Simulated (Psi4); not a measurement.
# One shape, several levels: BHClO (SMILES O[B]Cl)

Wanted: a comparison of 4 runs (UB3LYP/6-31G*, UB97-1/cc-pVDZ, UB2GP-PLYP/6-311G(2df,2pd)) of BHClO. 

The results are computed with Psi4 1.11.

2 further runs of the same task are left out: 1 that didn't finish, 1 set aside as unsound or not needed.

## 1. Starting point

BHClO: 4 atoms, total charge 0, spin state doublet. SMILES: `O[B]Cl`. The coordinates come from a PBE0-D4/def2-TZVP relaxation.

Bond lengths: O1–B2 1.334 Å, B2–Cl3 1.740 Å, O1–H4 0.961 Å. Angles: O1–B2–Cl3 122.2°, B2–O1–H4 113.5°.

## 2. A single-point energy at UB3LYP/6-31G(d) (Cartesian functions) (run 1)

Input file bclho.inp:

```
memory 1600 MB

molecule {
  0 2
  O      1.03103457     0.36112666    -1.11361561
  B     -0.81239326     0.12396603     0.59072839
  Cl    -1.05295540    -2.50048561     2.55661047
  H      0.93919388     1.90144243    -2.07208470
  units au
  symmetry c1
  no_reorient
  no_com
}

set basis 6-31G*
set reference uks
set puream false
set e_convergence 1e-09
set d_convergence 1e-08
set scf_type pk
set dft_radial_points 99
set dft_spherical_points 590
set maxiter 200

e_tot, wfn = energy('b3lyp', return_wfn=True)
print_variables()
```

Command:

```sh
psi4 -i bclho.inp -o bclho.out -n 1
```

bclho.out:

```text
[...]
  Running in c1 symmetry.
[...]
  Nuclear repulsion =   76.699725498515349
[...]
  Multiplicity = 2
[...]
  Nalpha       = 16
  Nbeta        = 15
[...]
    Number of basis functions: 51
[...]
   @UKS iter   1:  -560.74869255503620   -1.51486e-01   1.16054e-02 ADIIS/DIIS
[...]
   @UKS iter  13:  -560.88225912279904   -3.41061e-13   2.30868e-09 DIIS
[...]
   @S^2 Observed:                7.517012669E-01
[...]
  @UKS Final Energy:  -560.88225912279904
   => Energetics <=
    Nuclear Repulsion Energy =             76.6997254985153489
    One-Electron Energy =                -924.8858433355534316
    Two-Electron Energy =                 320.5973532984309031
    DFT Exchange-Correlation Energy =     -33.2934945841918761
    Empirical Dispersion Energy =           0.0000000000000000
    VV10 Nonlocal Energy =                  0.0000000000000000
    Total Energy =                       -560.8822591227990415
[...]
 Multipole Moments:
 ------------------------------------------------------------------------------------
     Multipole            Electronic (a.u.)      Nuclear  (a.u.)        Total (a.u.)
 ------------------------------------------------------------------------------------
 L = 1.  Multiply by 2.5417464519 to convert [e a0] to [Debye]
 Dipole X            :         12.9064814          -12.7747377            0.1317438
 Dipole Y            :         37.8372956          -37.0979695            0.7393261
 Dipole Z            :        -36.0424181           35.4350104           -0.6074077
 Magnitude           :                                                    0.9658694
[...]
```

Run time: 6.6 s. Hardware: 1 thread of Intel Xeon 6975P-C (Granite Rapids), shared host; peak memory 0.51 GiB.

## 3. The energy at UB97-1/cc-pVDZ (Cholesky decomposition) (run 2)

Input file bclho.py:

```python
import psi4

psi4.set_memory('1600 MB')
psi4.set_num_threads(1)
psi4.core.set_output_file('run.log', False)

mol = psi4.geometry("""
0 2
O
B 1 1.334456
Cl 2 1.739884 1 122.18514
H 1 0.96125 2 113.5407 3 -179.99924
symmetry c1
no_reorient
no_com
""")

psi4.set_options({
    'basis': 'cc-pVDZ',
    'reference': 'uks',
    'scf_type': 'cd',
})

energy_value, wavefunction = psi4.energy('B97-1', return_wfn=True)
print(f'B97-1 energy: {energy_value:.10f} Eh')
for k, v in sorted(psi4.core.scalar_variables().items()):
    print(f'{k:45s} {v:18.10f}')
```

Command:

```sh
python bclho.py
```

run.log:

```text
[...]
  Running in c1 symmetry.
[...]
  Nuclear repulsion =   76.699726477009847
[...]
  Multiplicity = 2
[...]
  Nalpha       = 16
  Nbeta        = 15
[...]
    Number of basis functions: 51
[...]
   @UKS iter   1:  -560.69510752899680   -1.89325e-01   1.13750e-02 DIIS/ADIIS
[...]
   @UKS iter   9:  -560.82780256853835   -1.16382e-08   5.55779e-07 DIIS
[...]
   @S^2 Observed:                7.520907925E-01
[...]
  @UKS Final Energy:  -560.82780256853835
   => Energetics <=
    Nuclear Repulsion Energy =             76.6997264770098468
    One-Electron Energy =                -924.8927873595082474
    Two-Electron Energy =                 320.1831571872471613
    DFT Exchange-Correlation Energy =     -32.8178988732870280
    Empirical Dispersion Energy =           0.0000000000000000
    VV10 Nonlocal Energy =                  0.0000000000000000
    Total Energy =                       -560.8278025685383454
[...]
 Multipole Moments:
 ------------------------------------------------------------------------------------
     Multipole            Electronic (a.u.)      Nuclear  (a.u.)        Total (a.u.)
 ------------------------------------------------------------------------------------
 L = 1.  Multiply by 2.5417464519 to convert [e a0] to [Debye]
 Dipole X            :         -0.0000044            0.0000111            0.0000068
 Dipole Y            :         -0.7973921            1.4294584            0.6320664
 Dipole Z            :          1.7410981           -2.3284088           -0.5873107
 Magnitude           :                                                    0.8628103
[...]
```

The script printed:

```text
B97-1 energy: -560.8278025685 Eh
CURRENT ENERGY                                   -560.8278025685
CURRENT REFERENCE ENERGY                         -560.8278025685
DD SOLVATION ENERGY                                 0.0000000000
DFT FUNCTIONAL TOTAL ENERGY                      -560.8278025685
DFT TOTAL ENERGY                                 -560.8278025685
DFT VV10 ENERGY                                     0.0000000000
DFT XC ENERGY                                     -32.8178988733
GRID ELECTRONS ALPHA                               15.9999985826
GRID ELECTRONS BETA                                14.9999985982
GRID ELECTRONS TOTAL                               30.9999971808
NUCLEAR REPULSION ENERGY                           76.6997264770
ONE-ELECTRON ENERGY                              -924.8927873595
PCM POLARIZATION ENERGY                             0.0000000000
PE ENERGY                                           0.0000000000
SCF ITERATION ENERGY                             -560.8278025685
SCF ITERATIONS                                      9.0000000000
SCF TOTAL ENERGY                                 -560.8278025685
TWO-ELECTRON ENERGY                               320.1831571872
XC GRID RADIAL POINTS                              75.0000000000
XC GRID SPHERICAL POINTS                          302.0000000000
XC GRID TOTAL POINTS                            85923.0000000000
```

Wall time 3.9 s (1 thread of Intel Xeon 6975P-C (Granite Rapids), shared host); peak memory 0.44 GiB.

Run 3 isn't shown in full; the table further down has it.

## 4. The energy at UB2GP-PLYP/6-311G(2df,2pd) (Cholesky decomposition, density fitting for correlation) (run 4)

Input file job.json:

```json
{
  "schema_name": "qcschema_input",
  "schema_version": 1,
  "molecule": {
    "schema_name": "qcschema_molecule",
    "schema_version": 2,
    "symbols": ["O", "B", "Cl", "H"],
    "geometry": [1.03103457, 0.36112666, -1.11361561, -0.81239326, 0.12396603, 0.59072839, -1.0529554, -2.50048561, 2.55661047, 0.93919388, 1.90144243, -2.0720847],
    "molecular_charge": 0,
    "molecular_multiplicity": 2
  },
  "driver": "energy",
  "model": {
    "method": "b2gpplyp",
    "basis": "6-311G(2df,2pd)"
  },
  "keywords": {
    "reference": "uks",
    "scf_type": "cd",
    "freeze_core": true,
    "d_convergence": 1e-09,
    "dft_pruning_scheme": "robust",
    "maxiter": 60
  }
}
```

Command:

```sh
psi4 --qcschema job.json -n 1 --memory 1600MB
```

stdout:

```text
[...]
  Running in c1 symmetry.
[...]
  Nuclear repulsion =   76.699725498515349
[...]
  Multiplicity = 2
[...]
  Nalpha       = 16
  Nbeta        = 15
[...]
    Number of basis functions: 112
[...]
   @UKS iter   1:  -560.37211358379363   -4.31467e-01   4.55780e-03 DIIS/ADIIS
[...]
   @UKS iter  15:  -560.46656346206021   -1.13687e-13   6.20535e-10 DIIS
[...]
   @S^2 Observed:                7.532298204E-01
[...]
  @UKS Final Energy:  -560.46656346206021
   => Energetics <=
    Nuclear Repulsion Energy =             76.6997254985153489
    One-Electron Energy =                -924.8279574635465679
    Two-Electron Energy =                 302.4518093459005286
    DFT Exchange-Correlation Energy =     -14.7901408429295245
    Empirical Dispersion Energy =           0.0000000000000000
    VV10 Nonlocal Energy =                  0.0000000000000000
    Total Energy =                       -560.4665634620602077
[...]
 Multipole Moments:
 ------------------------------------------------------------------------------------
     Multipole            Electronic (a.u.)      Nuclear  (a.u.)        Total (a.u.)
 ------------------------------------------------------------------------------------
 L = 1.  Multiply by 2.5417464519 to convert [e a0] to [Debye]
 Dipole X            :         -1.0812038            1.1680124            0.0868086
 Dipole Y            :         -0.7632757            1.4825614            0.7192857
 Dipole Z            :          1.4192348           -1.9754999           -0.5562651
 Magnitude           :                                                    0.9134213
[...]
```

The result, in JSON:

```text
{
 "driver": "energy",
 "model": {
  "method": "b2gpplyp",
  "basis": "6-311G(2df,2pd)"
 },
 "success": true,
 "return_result": -560.6690095989363,
 "properties": {
  "calcinfo_nbasis": 112,
  "calcinfo_nmo": 112,
  "calcinfo_nalpha": 16,
  "calcinfo_nbeta": 15,
  "calcinfo_natom": 4,
  "nuclear_repulsion_energy": 76.69972549851535,
  "return_energy": -560.6690095989363,
  "scf_one_electron_energy": -924.8279574635466,
  "scf_two_electron_energy": 302.45180934590053,
  "scf_xc_energy": -14.790140842929524,
  "scf_dipole_moment": [0.08680861525333072, 0.7192856799405714, -0.5562651492628059],
  "scf_total_energy": -560.4665634620602,
  "scf_iterations": 15
 }
}
```

It took 7.2 s on 1 thread of Intel Xeon 6975P-C (Granite Rapids), shared host; peak memory 0.39 GiB.

## 5. All runs side by side

| run | level | integrals | integral approximation | energy (Eh) | dipole moment (D) | HOMO energy (eV) | LUMO energy (eV) | wall time |
| --- | --- | --- | --- | --- | --- | --- | --- | --- |
| 1 | UB3LYP/6-31G* (Cartesian functions) | pk | none | -560.882259 | 2.45 | -5.59 | -1.57 | 6.6 s |
| 2 | UB97-1/cc-pVDZ (Cholesky decomposition) | cd | Cholesky | -560.827803 | 2.19 | -5.58 | -2.22 | 3.9 s |
| 3 | UB97-1/cc-pVDZ (DKH2, Cholesky decomposition) | cd | Cholesky | -562.082752 | 2.18 | -5.58 | -2.21 | 4.2 s |
| 4 | UB2GP-PLYP/6-311G(2df,2pd) (Cholesky decomposition, density fitting for correlation) | cd | Cholesky | -560.669010 | – | -8.05 | 0.26 | 7.2 s |

## 6. What came out

```
                                                       quantity          value
                                            run 4: total energy  -560.66901 Eh
run 4: HOMO energy (SCF part's orbitals) (highest over α and β)       -8.05 eV
 run 4: LUMO energy (SCF part's orbitals) (lowest over α and β)        0.26 eV
                                                    run 4: ⟨S²⟩          0.753
```

Over runs 1, 2, 3 the dipole moment (its size) runs from 2.18 D (UB97-1/cc-pVDZ) to 2.45 D (UB3LYP/6-31G*). The two ends differ in method and basis and Hamiltonian. Totals of different functionals can't be ranked against each other. Some runs of one species differ in core potentials or relativity; totals across that change don't compare. All runs together took 22 s, the longest 7.2 s.
